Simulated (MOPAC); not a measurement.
# PM7 run of C2H6S (ethanethiol), part 2 of 2

MOPAC 23.2.5.

**3. The doublet cation: a single-point energy at PM7**

Input file mol.mop:

```
PM7 CHARGE=1 UHF DISP DOUBLET 1SCF AUX(PRECISION=6) THREADS=1
job C2H6S

C -0.677399 1 0.358954 1 -0.570028 1
C 0.652708 1 -0.225718 1 -0.131935 1
S 0.545477 1 -1.126832 1 1.466979 1
H -1.463366 1 -0.405328 1 -0.650896 1
H -0.591601 1 0.826861 1 -1.561498 1
H -1.044199 1 1.134666 1 0.113394 1
H 1.021709 1 -0.963506 1 -0.872433 1
H 1.427044 1 0.559992 1 -0.061445 1
H 0.052010 1 -0.157533 1 2.246096 1
```

The run is started by

```sh
$ mopac mol.mop
```

mol.out:

```text
MOPAC v23.2.5
PM7 CALCULATION RESULTS

 *  PM7        - The PM7 Hamiltonian to be used
 *  DOUBLET    - SPIN STATE DEFINED AS A DOUBLET
 *  UHF        - UNRESTRICTED HARTREE-FOCK CALCULATION
 *
 *
 *
 *                 CHARGE ON SYSTEM = +1
 *
 *
 *
 *  1SCF       - DO 1 SCF AND THEN STOP
 *  THREADS=1  - MULTI-THREADING NOT USED
 *  AUX        - OUTPUT AUXILIARY INFORMATION
 *  DISP       - PRINT DISPERSION AND HYDROGEN BOND ENERGIES
PM7 CHARGE=1 UHF DISP DOUBLET 1SCF AUX(PRECISION=6) THREADS=1
 job C2H6S

   ATOM   CHEMICAL          X               Y               Z
  NUMBER   SYMBOL      (ANGSTROMS)     (ANGSTROMS)     (ANGSTROMS)

     1       C         -0.67739900  *   0.35895400  *  -0.57002800  *
     2       C          0.65270800  *  -0.22571800  *  -0.13193500  *
     3       S          0.54547700  *  -1.12683200  *   1.46697900  *
     4       H         -1.46336600  *  -0.40532800  *  -0.65089600  *
     5       H         -0.59160100  *   0.82686100  *  -1.56149800  *
     6       H         -1.04419900  *   1.13466600  *   0.11339400  *
     7       H          1.02170900  *  -0.96350600  *  -0.87243300  *
     8       H          1.42704400  *   0.55999200  *  -0.06144500  *
     9       H          0.05201000  *  -0.15753300  *   2.24609600  *

          CARTESIAN COORDINATES

    NO.       ATOM           X           Y           Z

     1         C         -0.6774      0.3590     -0.5700
     2         C          0.6527     -0.2257     -0.1319
     3         S          0.5455     -1.1268      1.4670
     4         H         -1.4634     -0.4053     -0.6509
     5         H         -0.5916      0.8269     -1.5615
     6         H         -1.0442      1.1347      0.1134
     7         H          1.0217     -0.9635     -0.8724
     8         H          1.4270      0.5600     -0.0614
     9         H          0.0520     -0.1575      2.2461

           Empirical Formula: C2 H6 S  =     9 atoms

      MOLECULAR POINT GROUP   :   C1

 DOUBLET STATE CALCULATION

          UHF CALCULATION, NO. OF ALPHA ELECTRONS =   10
                           NO. OF BETA  ELECTRONS =    9

 -------------------------------------------------------------------------------
 PM7 CHARGE=1 UHF DISP DOUBLET 1SCF AUX(PRECISION=6) THREADS=1
 job C2H6S

     1SCF WAS SPECIFIED, SO BFGS WAS NOT USED
     SCF FIELD WAS ACHIEVED

                              PM7 CALCULATION

          FINAL HEAT OF FORMATION =        188.49477 KCAL/MOL =     788.66210 KJ/MOL

          TOTAL ENERGY            =     -11415.92266 KCAL/MOL = ELECTRONIC ENERGY + CORE-CORE REPULSION
          ENERGY OF ATOMS         =      11604.58132 KCAL/MOL
                              SUM =        188.65865 KCAL/MOL
          DISPERSION ENERGY       =         -0.16389 KCAL/MOL
                              SUM =        188.49477 KCAL/MOL = FINAL HEAT OF FORMATION

          TOTAL ENERGY            =       -495.04126 EV
          ELECTRONIC ENERGY       =      -1520.37034 EV
          CORE-CORE REPULSION     =       1025.32908 EV
          COSMO AREA              =        102.36 SQUARE ANGSTROMS
          COSMO VOLUME            =         87.54 CUBIC ANGSTROMS

          IONIZATION POTENTIAL    =         15.805865 EV
          ALPHA SOMO LUMO (EV)    =        -15.806 -6.929
          BETA  SOMO LUMO (EV)    =        -16.471 -8.464
          NO. OF ALPHA ELECTRONS  =         10
          NO. OF BETA  ELECTRONS  =          9
          MOLECULAR WEIGHT        =         62.1294         POINT GROUP:  C1

          MOLECULAR DIMENSIONS (Angstroms)

            Atom       Atom       Distance
            H     9    H     5     3.98510
            H     7    H     6     3.10388
            H     4    H     8     2.78957

          SCF CALCULATIONS        =          1

          WALL-CLOCK TIME         =      0.016 SECONDS
          COMPUTATION TIME        =      0.015 SECONDS

   ATOM   CHEMICAL          X               Y               Z
  NUMBER   SYMBOL      (ANGSTROMS)     (ANGSTROMS)     (ANGSTROMS)

     1       C         -0.67739900  *   0.35895400  *  -0.57002800  *
     2       C          0.65270800  *  -0.22571800  *  -0.13193500  *
     3       S          0.54547700  *  -1.12683200  *   1.46697900  *
     4       H         -1.46336600  *  -0.40532800  *  -0.65089600  *
     5       H         -0.59160100  *   0.82686100  *  -1.56149800  *
     6       H         -1.04419900  *   1.13466600  *   0.11339400  *
     7       H          1.02170900  *  -0.96350600  *  -0.87243300  *
     8       H          1.42704400  *   0.55999200  *  -0.06144500  *
     9       H          0.05201000  *  -0.15753300  *   2.24609600  *

                             CARTESIAN COORDINATES

   1    C       -0.677399000     0.358954000    -0.570028000
   2    C        0.652708000    -0.225718000    -0.131935000
   3    S        0.545477000    -1.126832000     1.466979000
   4    H       -1.463366000    -0.405328000    -0.650896000
   5    H       -0.591601000     0.826861000    -1.561498000
   6    H       -1.044199000     1.134666000     0.113394000
   7    H        1.021709000    -0.963506000    -0.872433000
   8    H        1.427044000     0.559992000    -0.061445000
   9    H        0.052010000    -0.157533000     2.246096000

           Empirical Formula: C2 H6 S  =     9 atoms

      MOLECULAR POINT GROUP   :   C1

          ALPHA EIGENVALUES
 -34.42908 -30.16441 -26.10013 -21.33279 -20.09240 -19.59198 -18.23649 -17.41911
 -16.78061 -15.80587  -6.92883  -6.75177  -6.28700  -6.18001  -6.03951  -4.54503
  -3.11132  -1.35416  -0.30630   0.56203   0.95289   1.03061   2.19477

           BETA EIGENVALUES
 -33.60966 -29.08123 -25.85391 -21.20191 -20.04690 -19.38191 -17.96118 -17.37499
 -16.47142  -8.46450  -6.74801  -6.19159  -5.91146  -5.85350  -5.79178  -4.34098
  -2.93189  -1.33120  -0.28192   0.57591   0.95545   1.03531   2.19569

              NET ATOMIC CHARGES AND DIPOLE CONTRIBUTIONS

  ATOM NO.   TYPE          CHARGE      No. of ELECS.   s-Pop       p-Pop       d-Pop
    1          C          -0.438097        4.4381     1.05119     3.38691
    2          C          -0.405551        4.4056     1.09674     3.30881
    3          S           0.755319        5.2447     1.85571     3.23174     0.15723
    4          H           0.173285        0.8267     0.82672
    5          H           0.203837        0.7962     0.79616
    6          H           0.169600        0.8304     0.83040
    7          H           0.210565        0.7894     0.78944
    8          H           0.211212        0.7888     0.78879
    9          H           0.119831        0.8802     0.88017
 DIPOLE           X         Y         Z       TOTAL
 POINT-CHG.     0.714    -0.913     2.226     2.509
 HYBRID        -0.082     0.594    -0.138     0.615
 SUM            0.632    -0.319     2.088     2.205

          ATOMIC ORBITAL ELECTRON POPULATIONS

     Atom    s        px        py        pz      x^2-y^2     xz        z^2       yz        xy
    1  C   1.05119   1.00559   1.17177   1.20955
    2  C   1.09674   1.12938   1.16137   1.01806
    3  S   1.85571   1.04928   1.21638   0.96609   0.02035   0.01973   0.02466   0.07067   0.02182
    4  H   0.82672
    5  H   0.79616
    6  H   0.83040
    7  H   0.78944
    8  H   0.78879
    9  H   0.88017

                    (SZ)    =    0.500000
                    (S**2)  =    0.775101

          ATOMIC ORBITAL SPIN POPULATIONS

    Atom   Total    s     px     py     pz   x^2-y^2  xz     z^2    yz     xy
         Atomic
    1  C  0.0164  0.003  0.007  0.003  0.004
    2  C -0.0020 -0.000  0.006 -0.001 -0.007
    3  S  0.9755  0.024  0.820  0.032  0.062  0.015  0.007  0.006 -0.000  0.009
    4  H -0.0006 -0.001
    5  H  0.0002  0.000
    6  H -0.0004 -0.000
    7  H -0.0001 -0.000
    8  H  0.0169  0.017
    9  H -0.0058 -0.006

 *                    *
 * JOB ENDED NORMALLY *
 *                    *

 TOTAL JOB TIME:             0.02 SECONDS

 == MOPAC DONE ==
```

It took 0.04 s on 1 thread of Arm Neoverse N1, shared host.

**4. Outcome**

What follows sums up all 2 parts.

Level: PM7.

| quantity | value |
| --- | --- |
| run 2, PM7: heat of formation | -11.5 kcal/mol |
| run 2, PM7: lowest harmonic wavenumber | 143 cm⁻¹ |
| run 2, PM7: highest harmonic wavenumber | 2779 cm⁻¹ |
| run 2, PM7: zero-point energy | 179.2 kJ/mol |
| doublet cation: total energy | -18.19243 Eh |
| doublet cation: HOMO energy (over α and β) | -15.81 eV |
| doublet cation: LUMO energy (over α and β) | -8.46 eV |
| doublet cation: dispersion energy | -0.69 kJ/mol |
| doublet cation: heat of formation | 188.5 kcal/mol |
| doublet cation: ⟨S²⟩ | 0.775 |
| vertical ionisation energy (to the doublet cation) | 8.674 eV |

Removing an electron at fixed nuclei costs 8.67 eV (200 kcal/mol). All 21 modes (run 2, PM7) are real, so the shape is a minimum at this level.
